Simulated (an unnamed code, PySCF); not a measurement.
Wanted: the gas-phase enthalpy of formation of C=CC(F)(F)F at 298 K. Reaction (SMILES): C=CC(F)(F)F + 4 C (CH4) -> C=C (C2H4) [ethene] + CC (C2H6) + 3 CF (CH3F) [fluoromethane]; bond separation energy.

Structures are relaxed separately at B3LYP-D3(BJ)/def2-TZVP in the unnamed code, one conformer each, not searched for the lowest. Valence correlation only, unless marked. UHF or UKS for open shells. No spin-orbit coupling. No relativistic terms. Basis-set limits of correlation are two-point, X^-3; Hartree-Fock from the larger set. The bracket is a focal-point correction in the basis named. Thermal terms are rigid-rotor harmonic-oscillator values from B3LYP-D3(BJ) frequencies (unnamed code or PySCF) at 298.15 K and 1 atm. 1 Eh = 627.5095 kcal/mol. PBE is always shown; the other two functionals were drawn at random. The atomisation route leaves out scalar relativity and anharmonic zero-point terms, the atoms' spin-orbit terms, and in the frozen-core level the core correlation. Atomic data: G2/97 table in ASE.

Tabulated enthalpies of formation of the partners: C (CH4) -17.8 kcal/mol, ATcT 1.112; C=C (C2H4) 12.6 kcal/mol, ATcT 1.112; CC (C2H6) -20.0 kcal/mol, ATcT 1.112; CF (CH3F) -56.5 kcal/mol, ATcT 1.112. G2/97 and CRC values are older and not checked against later work.

| level | computed ΔH of the reaction (kcal/mol) | ΔHf by atomisation and measured atoms (kcal/mol) |
|---|---|---|
| PBE/def2-TZVPD (unnamed code) | 43.2 | -182.1 |
| r2SCAN-D4/def2-TZVPD (unnamed code + dftd4) | 48.5 | -155.3 |
| B3LYP-D3(BJ)/def2-TZVPD (unnamed code + dftd3) | 40.8 | -146.1 |
| RI-MP2/CBS(cc-pVTZ,cc-pVQZ)+[CCSD(T)-MP2]/cc-pVTZ (unnamed code) | 44.1 | -149.9 |

### Question
Derive ΔHf from the reaction at each level, and compare how far the levels part by the two routes.

### Answer

The partners sum to -105.7 kcal/mol (products minus other reactants), so ΔHf = (-105.7 - ΔH):
- PBE/def2-TZVPD: -148.9; errors -2.1 by the reaction, -35.3 by atomisation
- r2SCAN-D4/def2-TZVPD: -154.2; errors -7.4 by the reaction, -8.5 by atomisation
- B3LYP-D3(BJ)/def2-TZVPD: -146.5; errors +0.3 by the reaction, +0.7 by atomisation
- RI-MP2/CBS(cc-pVTZ,cc-pVQZ)+[CCSD(T)-MP2]/cc-pVTZ: -149.8; errors -3.0 by the reaction, -3.1 by atomisation
All levels span 7.7 kcal/mol by the reaction and 36.0 by atomisation; without PBE they span 7.7 and 9.2. The errors are against the measured -146.8 kcal/mol (CRC Handbook), an older value that may itself be off by a few kcal/mol: the level with CCSD(T) gives -149.8 and -149.9 by the two routes. So the small errors of B3LYP-D3(BJ) here don't show that it is the more accurate level.
